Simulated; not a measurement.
The input, for the program:

```yaml
crystal:
  periodic: [false, false, false]
  atoms:
    - {symbol: Ge, position_ang: [0.000000, -0.051545, 1.252285]}
    - {symbol: As, position_ang: [0.000000, 0.049023, -1.213340]}
    - {symbol: H, position_ang: [0.000000, 1.545262, 1.304675]}
    - {symbol: H, position_ang: [0.000000, -1.474451, -1.364821]}
basis:
  gaussian: {orbitals: def2-mTZVP}
total_charge: 1
magnetization: {spin_polarized: true, initial_magnetization: 2}
correlation: {method: ccsd, electrons: outside_noble_gas}
```

```sh
$ dft run in.yaml --threads 1 --pin off --events-out ev --progress --plain --max-ram 2393MiB
```

Output:

```
785 factors; integrals over basis functions are off by at most 7.3e-4 eV
mean field evaluation 1: about -117291.0445 eV, gradient 9.3e0 eV
mean field evaluation 2: about -117291.0444 eV, gradient 9.3e0 eV
mean field evaluation 4: about -117292.0195 eV, gradient 2.3e0 eV
mean field evaluation 8: about -117292.1750 eV, gradient 2.7e-1 eV
mean field evaluation 16: about -117292.0203 eV, gradient 2.3e0 eV
mean field evaluation 32: about -117289.9620 eV, gradient 1.5e0 eV
mean field evaluation 64: about -117289.9234 eV, gradient 1.1e-2 eV
mean field evaluation 96: about -117289.8757 eV, gradient 8.7e-4 eV
mean field evaluation 128: about -117289.1809 eV, gradient 2.2e-1 eV
mean field evaluation 160: about -117289.1707 eV, gradient 5.8e-1 eV
mean field -117292.18209460 eV, -4310.4081884800 hartree, gradient 5.0e-6 eV, S^2 2.064055; 7 other end points of the search recorded, 0 dependent functions left out
determinant -117292.18209460 eV, -4310.4081884800 hartree, with singles and doubles -117296.88919458 eV, -4310.5811712137 hartree
determinant -117290.21629438 eV, -4310.3359466543 hartree, with singles and doubles -117294.79114607 eV, -4310.5040693530 hartree
determinant -117289.92340407 eV, -4310.3251831342 hartree, with singles and doubles -117294.68234044 eV, -4310.5000708200 hartree
determinant -117289.87573961 eV, -4310.3234314975 hartree, with singles and doubles -117294.88150894 eV, -4310.5073901272 hartree
determinant -117289.74262596 eV, -4310.3185396610 hartree, with singles and doubles -117294.31158021 eV, -4310.4864456328 hartree
28 core orbitals not correlated: weight in the atoms' cores, before any rotation towards them, 1.000 or more for the frozen orbitals, at most 0.000 for the correlated occupied ones
reference -117292.18209460 eV, -4310.4081884800 hartree; 6, 4 occupied and 44, 46 virtual orbitals, 785 factors
second order -3.67045983 eV of doubles, -0.00000000 eV of singles
cycle   1  -4.67943196 eV  change   -1.5e-1 eV  update   1.5e-2
cycle   2  -4.68617783 eV  change   -6.7e-3 eV  update   4.4e-3
cycle   3  -4.68831639 eV  change   -2.1e-3 eV  update   2.3e-3
cycle   4  -4.68966225 eV  change   -1.3e-3 eV  update   1.6e-3
cycle   5  -4.69041795 eV  change   -7.6e-4 eV  update   8.9e-4
cycle   6  -4.69069252 eV  change   -2.7e-4 eV  update   2.6e-4
cycle   7  -4.69069883 eV  change   -6.3e-6 eV  update   9.5e-5
cycle   8  -4.69066007 eV  change    3.9e-5 eV  update   3.9e-5
cycle   9  -4.69063626 eV  change    2.4e-5 eV  update   1.5e-5
cycle  10  -4.69063146 eV  change    4.8e-6 eV  update   6.1e-6
Total energy: -117296.87272606 eV, -4310.5805660069 hartree
```

Ran on 1 thread of Arm Neoverse V1, shared host: 26 s wall, 0.29 GiB peak host memory.
